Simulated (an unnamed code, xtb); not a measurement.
One start relaxed at several levels (xtb for GFN2-xTB, else the unnamed code in def2-TZVP; correlated levels with the program's default frozen cores; the unnamed code runs restricted): water (intended: SMILES O), every atom displaced at random, sigma 0.30 A.

```xyz
3

O     -0.5023     0.4262     0.0556
H      0.2728    -0.6803     0.5606
H      0.2295     0.2540    -0.6161
```
Charge 0, spin multiplicity 1.

Bonds are judged by distance (1.2 times the sum of covalent radii, 1.32 for bridging hydrogen, 1.5 where pieces are held stiffly; atoms across a flat four-ring of two O, N, S or halogen bridges, and doubly bridged s-block atoms, are not joined).

| level | first stationary point | lowering from it (kcal/mol) | final structure | point group | O–H bonds (Å) | lowest mode (cm⁻¹) | rough cost (core-s, shared machine) |
|---|---|---|---|---|---|---|---|
| GFN2-xTB | minimum | 0.0 | same bonds | C2v | 0.959 | 1540 | - |
| HF | minimum | 0.0 | same bonds | C2v | 0.942 | 1734 | 2 |
| r2SCAN | minimum | 0.0 | same bonds | C2v | 0.962 | 1625 | 6 |
| MP2 | minimum | 0.0 | same bonds | C2v | 0.962 | 1613 | 4 |
| CCSD(T) | minimum | 0.0 | same bonds | C2v | 0.963 | 1630 | 20 |
